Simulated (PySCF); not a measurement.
Match the calculated data to a structure.

All candidates are C5H8.

* 1H NMR: chemical shifts (computed TMS as zero) by class: 5.98 (2 H), 5.42 (2 H), 5.28 (2 H), 2.91 (2 H) ppm [GIAO PBE0/pcSseg-1]
* Dipole: 0.11 D [PBE0/pcSseg-1]
* Rotational structure: rotational constants A, B, C: 19.666, 2.415, 2.392 GHz [GFN2-xTB]
* 13C NMR: chemical shifts (computed TMS as zero) by class: 146.9 (2 C), 122.0 (2 C), 47.2 (1 C) ppm [GIAO PBE0/pcSseg-1]
* Couplings: largest of the computed one-bond spin–spin couplings (means over like bonds): 13C–1H +163.1 (×2), 13C–1H +161.6 (×2), 13C–1H +160.6 (×2), 13C–1H +134.0 (×2), 13C–13C +78.1 (×2), 13C–13C +41.6 (×2) Hz [B3LYP/pcJ-1, spin–dipole term left out]

Electronic properties: PySCF, gas phase, density fitting. Levels stand in brackets. The structure is a single GFN2-xTB conformer in the gas phase; no vibrational or solvent corrections. NMR values are class means; diastereotopic atoms form classes of their own.

Task: Which candidate is it?
A. `C=C/C=C/C`
B. `C=CCC=C`
C. `CCC1C=C1`
D. `C=CC1CC1`
E. `C1=CCCC1`

Result: B. It is `C=CCC=C`. Numbering: `[CH2:1]=[CH:2][CH2:3][CH:4]=[CH2:5]`. Its formula, C5H8, gives 2 degrees of unsaturation: 0 rings and 2 π bonds in the structure found. 5 carbons fall into 3 classes; from least to most shielded: alkene CH carbon [C2/C4] (146.9 ppm, 2 C), terminal =CH2 carbon [C1/C5] (122.0 ppm, 2 C), allylic carbon [C3] (47.2 ppm). Hydrogen classes from least to most shielded: 2 H on 2 alkene CH carbons, C2/C4 (5.98 ppm), 2 H on 2 terminal =CH2 carbons, C1/C5 (5.42 ppm), 2 H on 2 terminal =CH2 carbons, C1/C5 (5.28 ppm), 2 H on an allylic carbon, C3 (2.91 ppm). The couplings run between: +163.1 Hz, terminal =CH2 carbon [C1] and its hydrogen (with 1 like pair); +161.6 Hz, alkene CH carbon [C2] and its hydrogen (with 1 like pair); +160.6 Hz, terminal =CH2 carbon [C1] and its hydrogen (with 1 like pair); +134.0 Hz, allylic carbon [C3] and its hydrogen (with 1 like pair); +78.1 Hz, terminal =CH2 carbon [C1] and alkene CH carbon [C2] (with 1 like pair); +41.6 Hz, alkene CH carbon [C2] and allylic carbon [C3] (with 1 like pair). The optimised geometry has point group C2 and is an asymmetric top.

The others, at the same levels:
- `CCC1C=C1` fails: it has 4 carbon classes against 3; its computed 13C shifts are 127.9 (2 C), 37.4 (1 C), 21.3 (1 C), 14.9 (1 C) ppm, 1H shifts are 7.66 (2 H), 1.51 (1 H), 1.22 (2 H), 1.07 (3 H) ppm and rotational constant A is 14.023 GHz (against 19.666 GHz).
- `C=C/C=C/C` fails: it has 5 carbon classes against 3; its computed 13C shifts are 145.7 (1 C), 140.3 (1 C), 139.2 (1 C), 121.4 (1 C), 22.5 (1 C) ppm, 1H shifts are 6.53 (1 H), 6.35 (1 H), 5.97 (1 H), 5.36 (1 H), 5.24 (1 H), 1.95 (3 H) ppm and rotational constant A is 28.811 GHz (against 19.666 GHz).
- `C1=CCCC1` fails: its computed 13C shifts are 137.9 (2 C), 37.0 (2 C), 24.7 (1 C) ppm, 1H shifts are 5.93 (2 H), 2.52 (4 H), 1.89 (2 H) ppm and rotational constant A is 7.397 GHz (against 19.666 GHz).
- `C=CC1CC1` fails: it has 4 carbon classes against 3; its computed 13C shifts are 151.8 (1 C), 118.2 (1 C), 20.2 (1 C), 9.1 (2 C) ppm, 1H shifts are 5.50 (1 H), 5.32 (1 H), 5.22 (1 H), 1.35 (1 H), 0.75 (2 H), 0.31 (2 H) ppm and rotational constant A is 15.320 GHz (against 19.666 GHz).

Each candidate is one conformer, not necessarily the lowest. The conformers computed, where there is a choice (atom-mapped SMILES and torsion angles):
- `[CH2:1]=[CH:2][CH2:3][CH:4]=[CH2:5]`: C1–C2–C3–C4 117°, C2–C3–C4–C5 117°
- `[CH3:1][CH2:2][CH:3]1[CH:4]=[CH:5]1`: C1–C2–C3–C4 86°
- `[CH2:1]=[CH:2]/[CH:3]=[CH:4]/[CH3:5]`: C1–C2–C3–C4 180°
- `[CH2:1]=[CH:2][CH:3]1[CH2:4][CH2:5]1`: C1–C2–C3–C4 -145°

Cost: 8 timed runs behind this (inputs of 13 atoms) took 8.8 to 20 s of wall time each (median 13 s), on one thread (processor not recorded). Of these: PBE0/pcSseg-1 NMR shielding (5 runs), 8.8 to 14 s each; B3LYP/pcJ-1 indirect spin-spin coupling, 20 s. This isn't a like-for-like benchmark.
